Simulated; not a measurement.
A nudged elastic band was laid between two geometries of CH₆Si (8 atoms, charge 0, multiplicity 1).

All numbers below come from RKS B3LYP-D4/def2-SVP.

```yaml
movable_images: 5
climbing_image: yes
spring: 5.0 eV/Å²
optimiser: quadratic models (default)
start_path: through a guess of the saddle point
force_threshold: 0.05 eV/Å
iteration_limit: 60
end_points: relaxed
```

First end point:

```xyz
8
Properties=species:S:1:pos:R:3
Si 0.379 0.011 0.046
C 0.873 -0.012 1.867
H -0.013 -0.126 2.512
H 1.557 -0.850 2.076
H 1.382 0.923 2.147
H 1.584 0.164 -0.823
H -0.548 1.148 -0.234
H -0.311 -1.259 -0.329
```

Last end point:

```xyz
8
Properties=species:S:1:pos:R:3
Si 0.115 0.004 -0.957
C 1.239 0.010 1.787
H 0.184 -0.226 1.966
H 1.878 -0.769 2.225
H 1.483 0.996 2.203
H 1.483 0.038 0.697
H -0.759 1.076 -0.300
H -0.721 -1.131 -0.359
```

(1) What changes between the two ends?

(2) What energy profile does the band end with?

(3) What is the geometry of the highest image?

Results:

(1) Bonds broken: Si1–C2, Si1–H6. Bonds formed: C2–H6. CH6Si becomes CH4 + H2Si.

(2) The forces met the threshold. The highest image is number 4 of 0 to 6, 3.07 eV above the first end and 0.92 eV above the last; the last end lies 2.15 eV above the first. Neighbouring images differ by up to 1.5 eV, so the band resolves the path poorly. A vibrational analysis at the climbing image gives one clearly imaginary mode, 1189i cm⁻¹: a first-order saddle point. The orbitals stay closed-shell, which can raise the energy where a bond breaks towards radicals; this wasn't checked here.

```csv
image,path coordinate (Å),energy (eV),Si1–C2 (Å),Si1–H6 (Å),C2–H6 (Å)
0,0.00,0.00,1.89,1.49,2.79
1,0.41,0.08,1.87,1.49,2.60
2,0.81,0.71,1.88,1.46,2.24
3,1.22,2.20,2.05,1.44,1.88
4,1.63,3.07,2.32,1.52,1.58
5,2.15,2.30,2.60,1.80,1.17
6,2.68,2.15,2.97,2.15,1.12
```

(3) 
```xyz
8
Properties=species:S:1:pos:R:3:forces:R:3
Si 0.263 0.015 -0.492 0.02 0.00 0.02
C 1.007 -0.001 1.709 0.00 -0.02 -0.03
H 0.051 -0.280 2.164 0.01 0.01 0.01
H 1.783 -0.733 1.966 -0.01 -0.01 0.00
H 1.308 1.017 1.985 -0.01 0.00 0.00
H 1.589 -0.008 0.246 -0.01 0.02 0.00
H -0.558 1.204 -0.111 -0.01 0.00 0.00
H -0.541 -1.214 -0.204 0.00 -0.01 0.00
```

Run time: 43 s on 1 thread of Intel(R) Xeon(R) 6975P-C (Granite Rapids), with other jobs on the host, peak memory 0.13 GiB.
